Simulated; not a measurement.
One change: `CCC(N)CN` becomes `NCC(N)N`.

PBE0-D4/def2-TZVP geometries, multiplicity 1. Each molecule was computed in one conformer, which needn't be the lowest.

```tsv
property	`CCC(N)CN`
size of the dipole moment (PBE/def2-TZVPP) / D	0.44
size of the dipole moment (B3LYP/def2-TZVPP) / D	0.42
LUMO energy (ωB97M-V/def2-TZVPP) / eV	2.20
HOMO energy (PBE0/def2-TZVPP) / eV	-6.55
HOMO energy (ωB97M-V/def2-TZVPP) / eV	-8.93
size of the dipole moment (ωB97M-V/def2-TZVPP) / D	0.43
```

Give the same properties after the change, and the shifts. (An estimate is asked.)

Computed: 
| property | `NCC(N)N` | shift |
| --- | --- | --- |
| size of the dipole moment (PBE/def2-TZVPP) / D | 2.80 | 2.36 |
| size of the dipole moment (B3LYP/def2-TZVPP) / D | 2.88 | 2.46 |
| LUMO energy (ωB97M-V/def2-TZVPP) / eV | 2.18 | -0.02 |
| HOMO energy (PBE0/def2-TZVPP) / eV | -6.67 | -0.12 |
| HOMO energy (ωB97M-V/def2-TZVPP) / eV | -9.09 | -0.16 |
| size of the dipole moment (ωB97M-V/def2-TZVPP) / D | 2.91 | 2.48 |

Dipoles are sizes alone; their direction can turn.

B3LYP here is the variant with VWN-RPA as its local correlation; programs differ in this.

Positive LUMOs are unbound, so they and the gaps depend on the basis.

Wall-clock times of runs on species here: PBE0-D4/def2-TZVP relaxation (2 runs), 31 to 32 s each. They ran on 2 to 4 threads of AMD EPYC 7R13 or Arm Neoverse V1, plus one NVIDIA H100 GPU for one of the runs. Shared hosts and GPUs; development build.
